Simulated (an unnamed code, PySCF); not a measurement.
Species: C3H6S (charge 0, singlet). SMILES: C1CSC1
Coordinates optimised at B3LYP-D3(BJ)/def2-TZVP (unnamed code):
```
C
H 1 1.0897
H 1 1.0913 2 108.40
C 1 1.5398 2 110.51 3 127.23
H 4 1.0876 1 116.43 2 -20.36
H 4 1.0895 5 109.53 1 130.61
C 1 1.5398 2 110.51 3 -127.23
H 7 1.0876 1 116.43 2 20.36
H 7 1.0895 8 109.53 1 -130.61
S 4 1.8489 5 114.13 6 125.09
```

Wanted: enthalpy of formation at 298 K, in kcal/mol. Conventions: open shells spin-unrestricted; no spin-orbit coupling; dispersion terms only where a functional's name holds one; non-relativistic. First-principles rows: single points at B3LYP-D3(BJ) geometries (unnamed code), with unscaled harmonic terms from B3LYP/6-31G* (unnamed code) at its own minima, enthalpies of formation by atomisation with measured atoms.

```csv
species,coefficient,"E at HF/3-21G (unnamed code), Eh","E at M06-2X/def2-TZVPD (PySCF), Eh","H(298 K) - E, kcal/mol"
C1CSC1,+1,-511.97813,-516.07362,56.55
C atom,-3,-37.48107,-37.84258,-
H atom,-6,-0.49620,-0.49815,-
S atom,-1,-395.55134,-398.09479,-
```

The atoms take no thermal term, since their enthalpies of formation at 0 K are used: the result is the sum of coefficient times E, plus the molecule's thermal term, plus number times (enthalpy of formation minus H(298) - H(0)) over the atoms. Measured values of the atoms (G2/97 table in ASE), kcal/mol:

| atom | number | enthalpy of formation of the gas at 0 K | H(298) - H(0) of the element's standard state |
|---|---|---|---|
| C | 3 | 169.98 | 0.25 |
| H | 6 | 51.63 | 1.01 |
| S | 1 | 65.66 | 1.05 |

Measured values: CRC Handbook, as tabulated in the package chemicals; they hold spin-orbit and core effects, anharmonicity.  Value to compare with, the measured value: 14.5 kcal/mol. 1 Eh = 627.5095 kcal/mol.

Problem. Compute it at each level from the table, and compare with the measured value.

Solution. 
- HF/3-21G: the sum of coefficient times E is -1.00638 Eh, or -631.51 kcal/mol; the thermal terms add 56.55; the atoms' measured terms add 877.52. Result: 302.6 kcal/mol. Its error against the measured value is 288.1 kcal/mol.
- M06-2X/def2-TZVPD: the sum of coefficient times E is -1.46219 Eh, or -917.54 kcal/mol; the thermal terms add 56.55; the atoms' measured terms add 877.52. Result: 16.5 kcal/mol. Its error against the measured value is 2.0 kcal/mol.
